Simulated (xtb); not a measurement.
**triplet C4H6F2 at 3 levels**

We compute a comparison of 3 runs (GFN2-xTB, GFN0-xTB, GFN1-xTB) of triplet C4H6F2. 

The results are computed with xtb 6.7.1.

8 further runs of the same task are left out: 8 set aside as unsound or not needed.

## (1) The structure to begin with

C4H6F2: 12 atoms, total charge 0, spin state triplet. SMILES of the parent species: `FC/C=C\CF`. The coordinates come from a PBE0-D4/def2-TZVP relaxation. This is one conformer, not always the lowest. That shape belongs to the parent species and isn't relaxed for this state.

Bond lengths: F1–C2 1.385 Å, C2–C3 1.496 Å, C3–C4 1.326 Å, C4–C5 1.485 Å, C5–F6 1.381 Å, C2–H7 1.093 Å, C2–H8 1.093 Å, C3–H9 1.086 Å, C4–H10 1.087 Å, C5–H11 1.097 Å, C5–H12 1.097 Å. Some angles: F1–C2–C3 108.7°, C2–C3–C4 128.3°, C3–C4–C5 127.9°, C4–C5–F6 112.4°, F1–C2–H7 107.7°, F1–C2–H8 107.7°, C3–C2–H7 112.1°, C3–C2–H8 112.1°, C2–C3–H9 113.4°, C4–C3–H9 118.3°.

## (2) Energy and gradient at GFN2-xTB (run 1)

input.xyz reads:

```xyz
12
start
F     -2.718200    -0.273100     0.813000
C     -1.571100     0.173100     0.177400
C     -0.411300    -0.642500     0.653000
C      0.863300    -0.544400     0.299000
C      1.471300     0.406000    -0.666700
F      0.538300     1.258500    -1.223800
H     -1.451800     1.233500     0.412300
H     -1.728200     0.075300    -0.899500
H     -0.686800    -1.401000     1.379900
H      1.579700    -1.226600     0.749600
H      1.958700    -0.136000    -1.486400
H      2.233200     1.022200    -0.173700
```

The run is started by

```console
xtb --gfn2 --uhf 2 --grad -- input.xyz > xtb.out 2> xtb.err
```

Output:

```text
* xtb version 6.7.1
[...]
          :  # basis functions                  30          :
[...]
          :  # electrons                        36          :
[...]
          :  Hamiltonian                  GFN2-xTB          :
[...]
          :  net charge                          0          :
          :  unpaired electrons                  2          :
[...]
   *** convergence criteria satisfied after 10 iterations ***
[...]
         ::                     SUMMARY                     ::
         :::::::::::::::::::::::::::::::::::::::::::::::::::::
         :: total energy             -20.863271015374 Eh    ::
         :: gradient norm              0.298401433904 Eh/a0 ::
         :: HOMO-LUMO gap              6.294844231447 eV    ::
         ::.................................................::
         :: SCC energy               -21.062550418127 Eh    ::
         :: -> isotropic ES            0.028472520495 Eh    ::
         :: -> anisotropic ES          0.000882666583 Eh    ::
         :: -> anisotropic XC         -0.002423950674 Eh    ::
         :: -> dispersion             -0.005767268140 Eh    ::
         :: repulsion energy           0.199279402753 Eh    ::
         :: add. restraining           0.000000000000 Eh    ::
         :: total charge               0.000000000000 e     ::
         :::::::::::::::::::::::::::::::::::::::::::::::::::::
[...]
        19        1.0000           -0.2134223              -5.8075 (HOMO)
        20                          0.0179090               0.4873 (LUMO)
[...]
     #   Z          covCN         q      C6AA      α(0)
     1   9 F        0.784    -0.247    11.729     4.045
     2   6 C        3.610     0.112    19.222     6.331
     3   6 C        2.887    -0.072    29.795     8.949
     4   6 C        2.886    -0.077    29.926     8.969
     5   6 C        3.610     0.109    19.270     6.339
     6   9 F        0.783    -0.250    11.761     4.051
     7   1 H        0.924     0.091     1.869     2.138
     8   1 H        0.924     0.091     1.869     2.138
     9   1 H        0.925     0.052     2.297     2.370
    10   1 H        0.925     0.038     2.476     2.461
    11   1 H        0.924     0.076     2.018     2.222
    12   1 H        0.924     0.076     2.018     2.222
[...]
          | TOTAL ENERGY              -20.863271015374 Eh   |
          | GRADIENT NORM               0.298401433904 Eh/α |
          | HOMO-LUMO GAP               6.294844231447 eV   |
           -------------------------------------------------
[...]
```

Standard error:

```text
normal termination of xtb
```

Wall time 0.039 s (1 thread of Intel Xeon Platinum 8559C (Emerald Rapids), shared host).

## (3) Energy and forces at GFN0-xTB (run 2)

detailed.inp reads:

```
$chrg 0
$spin 2
$end
```

coord reads:

```
$coord
     -5.136653551958     -0.516084204635      1.536347339321  f
     -2.968948714400      0.327111592173      0.335237414509  c
     -0.777244355059     -1.214149035072      1.233991159381  c
      1.631400563389     -1.028766902246      0.565028111263  c
      2.780354047162      0.767228806598     -1.259880407288  c
      1.017239572886      2.378220327842     -2.312646831317  f
     -2.743504387732      2.330977174726      0.779134081183  h
     -3.265824688578      0.142296377184     -1.699808649101  h
     -1.297863902393     -2.647506300601      2.607633079371  h
      2.985200359071     -2.317938064466      1.416538703019  h
      3.701406560304     -0.257002752949     -2.808888911644  h
      4.220136381514      1.931678044592     -0.328245427847  h
$end
```

The run is started by

```console
xtb coord --gfn 0 --json --grad --input detailed.inp > run.log 2> xtb.err
```

Output:

```text
* xtb version 6.7.1
[...]
          :  # basis functions                  36          :
[...]
          :  # electrons                        36          :
[...]
 Zeroth order Hamiltonian       ...        0 min,  0.000 sec ( 11.000%)
[...]
         ::                     SUMMARY                     ::
         :::::::::::::::::::::::::::::::::::::::::::::::::::::
         :: total energy             -19.316952978135 Eh    ::
         :: gradient norm              0.252243881274 Eh/a0 ::
         :: HOMO-LUMO gap              2.978457387857 eV    ::
         ::.................................................::
         :: H0 energy                -19.442505033856 Eh    ::
         :: repulsion energy           0.214283287100 Eh    ::
         :: electrostat energy        -0.060104554939 Eh    ::
         :: -> Gsolv                   0.000000000000 Eh    ::
         ::    -> Gsasa                0.000000000000 Eh    ::
         ::    -> Gshift               0.000000000000 Eh    ::
         :: dispersion energy         -0.002850330916 Eh    ::
         :: short-range corr.         -0.025776345524 Eh    ::
         :: add. restraining           0.000000000000 Eh    ::
         :: total charge               0.000000000000 e     ::
         :::::::::::::::::::::::::::::::::::::::::::::::::::::
[...]
        19        1.0000           -0.2505508              -6.8178 (HOMO)
        20                         -0.1410945              -3.8394 (LUMO)
[...]
     #   Z          covCN         q      C6AA      α(0)
     1   9 f        0.784    -0.239    11.693     3.939
     2   6 c        3.610     0.147    20.808     6.655
     3   6 c        2.887    -0.146    33.474     9.455
     4   6 c        2.886    -0.185    34.614     9.615
     5   6 c        3.610     0.148    20.804     6.654
     6   9 f        0.783    -0.241    11.718     3.943
     7   1 h        0.924     0.077     2.009     2.216
     8   1 h        0.924     0.077     2.009     2.216
     9   1 h        0.925     0.143     1.441     1.877
    10   1 h        0.925     0.118     1.626     1.994
    11   1 h        0.924     0.050     2.316     2.380
    12   1 h        0.924     0.050     2.316     2.380
[...]
          | TOTAL ENERGY              -19.316952978135 Eh   |
          | GRADIENT NORM               0.252243881274 Eh/α |
          | HOMO-LUMO GAP               2.978457387857 eV   |
           -------------------------------------------------
[...]
```

Standard error:

```text
normal termination of xtb
```

It took 0.039 s on 1 thread of Intel Xeon Platinum 8559C (Emerald Rapids), shared host.

## (4) Energy and forces at GFN1-xTB (run 3)

input.xyz: that of step 2 with these lines changed.

```diff
@@ -1,3 +1,3 @@
 12
-start
+C4H6F2
 F     -2.718200    -0.273100     0.813000
```

The run is started by

```console
xtb input.xyz --json --grad --uhf 2 --gfn 1 > input.out
```

Output:

```text
* xtb version 6.7.1
[...]
          :  # basis functions                  36          :
[...]
          :  # electrons                        36          :
[...]
          :  Hamiltonian                  GFN1-xTB          :
[...]
          :  net charge                          0          :
          :  unpaired electrons                  2          :
[...]
   *** convergence criteria satisfied after 10 iterations ***
[...]
         ::                     SUMMARY                     ::
         :::::::::::::::::::::::::::::::::::::::::::::::::::::
         :: total energy             -21.760467806755 Eh    ::
         :: gradient norm              0.300703425536 Eh/a0 ::
         :: HOMO-LUMO gap              2.838911797112 eV    ::
         ::.................................................::
         :: SCC energy               -21.947786671501 Eh    ::
         :: -> electrostatic           0.041929016574 Eh    ::
         :: repulsion energy           0.190849810844 Eh    ::
         :: dispersion energy         -0.003530946098 Eh    ::
         :: halogen bond corr.         0.000000000000 Eh    ::
         :: add. restraining           0.000000000000 Eh    ::
         :: total charge               0.000000000000 e     ::
         :::::::::::::::::::::::::::::::::::::::::::::::::::::
[...]
        19        1.0000           -0.2478852              -6.7453 (HOMO)
        20                         -0.1435571              -3.9064 (LUMO)
[...]
     #   Z sym  total        # sym  WBO       # sym  WBO       # sym  WBO
 ---------------------------------------------------------------------------
     1   9 F    1.014 --     2 C    0.905
     2   6 C    3.872 --     3 C    1.082     7 H    0.920     8 H    0.920
                             1 F    0.905
     3   6 C    3.257 --     2 C    1.082     4 C    1.035     9 H    0.966
     4   6 C    3.263 --     5 C    1.074     3 C    1.035    10 H    0.964
     5   6 C    3.871 --     4 C    1.074    11 H    0.929    12 H    0.929
                             6 F    0.900
     6   9 F    1.012 --     5 C    0.900
     7   1 H    1.019 --     2 C    0.920
     8   1 H    1.019 --     2 C    0.920
     9   1 H    1.003 --     3 C    0.966
    10   1 H    1.002 --     4 C    0.964
    11   1 H    1.022 --     5 C    0.929
[...]
          | TOTAL ENERGY              -21.760467806755 Eh   |
          | GRADIENT NORM               0.300703425536 Eh/α |
          | HOMO-LUMO GAP               2.838911797112 eV   |
           -------------------------------------------------
[...]
```

Standard error:

```text
normal termination of xtb
```

Run time: 0.039 s. Hardware: 1 thread of Intel Xeon Platinum 8559C (Emerald Rapids), shared host.

## (5) The series

```tsv
run	level	energy (Eh)	dipole moment (D)	HOMO energy (eV)	LUMO energy (eV)	wall time
1	GFN2-xTB	-20.863271	3.13	-5.81	0.49	0.039 s
2	GFN0-xTB	-19.316953	3.50	-6.82	-3.84	0.039 s
3	GFN1-xTB	-21.760468	3.13	-6.75	-3.91	0.039 s
```

## (6) Summary of results

| quantity | value |
| --- | --- |
| run 3: total energy | -21.76047 Eh |
| run 3: dipole moment | 3.13 D |
| run 3: HOMO energy (partly filled) | -6.75 eV |
| run 3: LUMO energy | -3.91 eV |
| run 3: dispersion energy | -9.27 kJ/mol |
| run 3: largest force on an atom | 11.120 eV/Å |

**Reading.** The dipole moment (its size) runs from 3.13 D (GFN1-xTB) to 3.50 D (GFN0-xTB). Force-field and semi-empirical energies have zeros of their own, so their totals don't compare. All runs together took 0.12 s, the longest 0.039 s.
